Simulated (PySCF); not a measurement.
# C4H8Cl2 (1,2-dichlorobutane): levels of theory compared

We compute a comparison of 6 runs (B3LYP/6-31G*, M06-L/6-31G*, PBE/6-31G*, PBE0/6-31G*, revPBE/6-31G*, CCSD(T)/6-31G*) of C4H8Cl2 (1,2-dichlorobutane). The job is set up through a Python script.

Program for the calculation: PySCF 2.14.0.

### 1 The structure to begin with

C4H8Cl2 has 14 atoms, charge 0, and is taken as a singlet. As SMILES, `CCC(Cl)CCl`. The shape is that of a GFN2-xTB optimisation. This is a higher conformer, about 8 kJ/mol above the lowest found by a separate search.

Bond lengths: C1–C2 1.524 Å, C2–C3 1.526 Å, C3–Cl4 1.792 Å, C3–C5 1.519 Å, C5–Cl6 1.783 Å, C1–H7 1.087 Å, C1–H8 1.087 Å, C1–H9 1.087 Å, C2–H10 1.091 Å, C2–H11 1.093 Å, C3–H12 1.093 Å, C5–H13 1.091 Å, C5–H14 1.090 Å. Some angles: C1–C2–C3 112.1°, C2–C3–Cl4 109.6°, C2–C3–C5 111.7°, Cl4–C3–C5 108.7°, C3–C5–Cl6 111.1°, C1–C2–H10 109.8°, C1–C2–H11 109.5°, C3–C2–H10 109.1°, C3–C2–H11 108.1°, C2–C1–H7 110.1°.

### 2 A single-point energy at B3LYP/6-31G(d) (spherical functions) (run 1)

run.py reads:

```python
# CCC(Cl)CCl
from pyscf import gto, dft

mol = gto.M(
    atom='''
C       -0.102100      -1.695040       1.010380
C        0.351810      -0.747860      -0.093440
C       -0.276120       0.636340       0.044610
Cl      -2.049730       0.518120      -0.184000
C        0.282400       1.609720      -0.978640
Cl      -0.320950       3.262060      -0.689190
H        0.358410      -2.670360       0.878460
H       -1.181650      -1.815510       0.986630
H        0.181640      -1.308130       1.986100
H        0.090400      -1.163620      -1.067960
H        1.437750      -0.633540      -0.052820
H       -0.128840       1.025320       1.055710
H        1.369800       1.652540      -0.905860
H       -0.012820       1.329970      -1.989990
''',
    max_memory=1860,
    charge=0,
    basis='6-31g*',
    verbose=4,
)

mf = dft.RKS(mol, xc='b3lyp')
mf.grids.level = 5
mf.conv_tol = 1e-10
mf.kernel()
if not mf.converged:
    mf = mf.newton().run(mf.mo_coeff, mf.mo_occ)

etot = mf.e_tot
print('E = %.10f Eh' % etot)
```

The run is started by

```
$ OMP_NUM_THREADS=1 python run.py
```

Log:

```text
PySCF version 2.14.0

[... 82 lines left out ...]
converged SCF energy = -1077.63552836697
E = -1077.6355283670 Eh
```

Wall time 38 s (1 thread of Intel Xeon at 2.70GHz, shared host); peak memory 0.59 GiB.

### 3 A single-point energy at M06-L/6-31G(d) (spherical functions) (run 2)

calc.py reads:

```python
from pyscf import gto, dft

mol = gto.M(
    atom='''
C     -0.102100    -1.695040     1.010380
C      0.351810    -0.747860    -0.093440
C     -0.276120     0.636340     0.044610
Cl    -2.049730     0.518120    -0.184000
C      0.282400     1.609720    -0.978640
Cl    -0.320950     3.262060    -0.689190
H      0.358410    -2.670360     0.878460
H     -1.181650    -1.815510     0.986630
H      0.181640    -1.308130     1.986100
H      0.090400    -1.163620    -1.067960
H      1.437750    -0.633540    -0.052820
H     -0.128840     1.025320     1.055710
H      1.369800     1.652540    -0.905860
H     -0.012820     1.329970    -1.989990
''',
    max_memory=1860,
    verbose=3,
    charge=0,
    basis='6-31g*',
)

mf = dft.RKS(mol)
mf.xc = 'm06-l'
mf.grids.level = 5
mf.conv_tol = 1e-10
mf.kernel()
if not mf.converged:
    mf = mf.newton().run(mf.mo_coeff, mf.mo_occ)

etot = mf.e_tot
print('E = %.10f Eh' % etot)
```

The run is started by

```
$ OMP_NUM_THREADS=1 python calc.py
```

Log:

```text
converged SCF energy = -1077.57079405067
E = -1077.5707940507 Eh
```

Wall time 71 s (1 thread of Intel Xeon at 2.70GHz, shared host); peak memory 0.6 GiB.

Runs 3 to 5 aren't shown in full; the table further down has their settings and results.

### 4 A single-point energy at CCSD(T)/6-31G(d) (spherical functions) (run 6)

calc.py reads:

```python
from pyscf import gto, cc

mol = gto.Mole()
mol.atom = '''
C   -0.102100  -1.695040   1.010380
C    0.351810  -0.747860  -0.093440
C   -0.276120   0.636340   0.044610
Cl  -2.049730   0.518120  -0.184000
C    0.282400   1.609720  -0.978640
Cl  -0.320950   3.262060  -0.689190
H    0.358410  -2.670360   0.878460
H   -1.181650  -1.815510   0.986630
H    0.181640  -1.308130   1.986100
H    0.090400  -1.163620  -1.067960
H    1.437750  -0.633540  -0.052820
H   -0.128840   1.025320   1.055710
H    1.369800   1.652540  -0.905860
H   -0.012820   1.329970  -1.989990
'''
mol.verbose = 3
mol.max_memory = 1860
mol.spin = 0
mol.basis = '6-31g*'
mol.build()

mf = mol.RHF()
mf.conv_tol = 1e-10
mf.kernel()
if not mf.converged:
    mf = mf.newton().run(mf.mo_coeff, mf.mo_occ)

mycc = cc.CCSD(mf, frozen=14)
mycc.kernel()
e_t = mycc.ccsd_t()
e_final = mycc.e_tot + e_t
print('E(%s) = %.9f' % ('CCSD(T)', e_final))
```

The run is started by

```
$ OMP_NUM_THREADS=1 python calc.py
```

Log:

```text
converged SCF energy = -1075.09413134612
E(CCSD) = -1075.942608756153  E_corr = -0.8484774100328962
CCSD(T) correction = -0.0245735883026292
E(CCSD(T)) = -1075.967182344
```

Wall time 97 s (1 thread of Intel Xeon at 2.70GHz, shared host); peak memory 0.85 GiB.

### 5 The series

```tsv
run	level	integration grid	frozen core orbitals	energy (Eh)	dipole moment (D) of the reference	HOMO energy (eV)	LUMO energy (eV)	wall time
1	B3LYP/6-31G* (spherical functions)	5	–	-1077.635528	3.19	-7.93	0.47	38 s
2	M06-L/6-31G* (spherical functions)	5	–	-1077.570794	3.29	-7.21	-0.21	71 s
3	PBE/6-31G* (spherical functions)	5	–	-1077.001656	3.14	-6.78	-0.40	48 s
4	PBE0/6-31G* (spherical functions)	5	–	-1077.114267	3.26	-8.26	0.68	35 s
5	revPBE/6-31G* (spherical functions)	5	–	-1077.382011	3.15	-6.75	-0.32	45 s
6	CCSD(T)/6-31G* (spherical functions)	–	14	-1075.967182	3.51	-11.65	4.84	97 s
```

### 6 Outcome

| quantity | value |
| --- | --- |
| run 6: total energy | -1075.96718 Eh |
| run 6: dipole moment (Hartree–Fock density) | 3.51 D |
| run 6: HOMO energy (Hartree–Fock orbitals) | -11.65 eV |
| run 6: LUMO energy (Hartree–Fock orbitals) | 4.84 eV |
| run 6: HOMO–LUMO gap (Hartree–Fock orbitals) | 16.49 eV |
| run 6: correlation energy (14 core orbitals frozen) | -873.1 mEh |
| run 6: (T) correction | -24.57 mEh |
| run 6: T1 diagnostic | 0.008 |

Over runs 1, 2, 3, 4, 5 the dipole moment (its size) runs from 3.14 D (PBE/6-31G*) to 3.29 D (M06-L/6-31G*). Over runs 1, 2, 3, 4, 5 the HOMO–LUMO gap runs from 6.38 eV (PBE/6-31G*) to 8.94 eV (PBE0/6-31G*). Totals of different functionals can't be ranked against each other. All runs together took 5.6 min, the longest 97 s.
